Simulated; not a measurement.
Start from `CNC(C)=S` and change one atom or group to get `CC(=S)CF`.

PBE0-D4/def2-TZVP geometries, multiplicity 1. Each molecule was computed in one conformer, which needn't be the lowest.

```json
{"property": "HOMO energy (B3LYP/def2-TZVPP) / eV", "`CNC(C)=S`": "-5.66"}
{"property": "LUMO energy (B3LYP/def2-TZVPP) / eV", "`CNC(C)=S`": "-0.88"}
{"property": "HOMO–LUMO gap (PBE0/def2-TZVPP) / eV", "`CNC(C)=S`": "5.23"}
{"property": "HOMO energy (PBE/def2-TZVPP) / eV", "`CNC(C)=S`": "-4.71"}
{"property": "HOMO–LUMO gap (ωB97M-V/def2-TZVPP) / eV", "`CNC(C)=S`": "9.54"}
{"property": "HOMO–LUMO gap (PBE/def2-TZVPP) / eV", "`CNC(C)=S`": "3.13"}
```

Q: Give the same properties after the change, and the shifts. (An estimate is asked.)

A: The calculation gave: 
```
                               property  `CC(=S)CF`  shift
    HOMO energy (B3LYP/def2-TZVPP) / eV       -6.42  -0.76
    LUMO energy (B3LYP/def2-TZVPP) / eV       -2.40  -1.52
   HOMO–LUMO gap (PBE0/def2-TZVPP) / eV        4.46  -0.77
      HOMO energy (PBE/def2-TZVPP) / eV       -5.41  -0.70
HOMO–LUMO gap (ωB97M-V/def2-TZVPP) / eV        8.83  -0.71
    HOMO–LUMO gap (PBE/def2-TZVPP) / eV        2.31  -0.82
```

With PBE0 the HOMO falls by 0.76 eV and the LUMO falls by 1.53 eV, so the gap narrows by about 0.77 eV. PBE moves the HOMO by -0.70 eV and ωB97M-V by -0.78 eV.

B3LYP here is the variant with VWN-RPA as its local correlation; programs differ in this.

Positive LUMOs are unbound, so they and the gaps depend on the basis.

Wall-clock times of runs on species here (10 to 12 atoms): PBE0-D4/def2-TZVPP single point (2 runs), 2.2 to 3.3 s each; B97M-V/def2-TZVPP single point, 7.5 s; wB97M-V/def2-TZVPP single point (2 runs), 8.5 to 12 s each; PBE0-D4/def2-TZVP relaxation (2 runs), 23 to 34 s each; PBE0-D4/def2-TZVP vibrational analysis, 2.3 min. They ran on 4 threads of Arm Neoverse V1 or Arm Neoverse V2 (where recorded). Some hosts were shared, and the program was a development build.
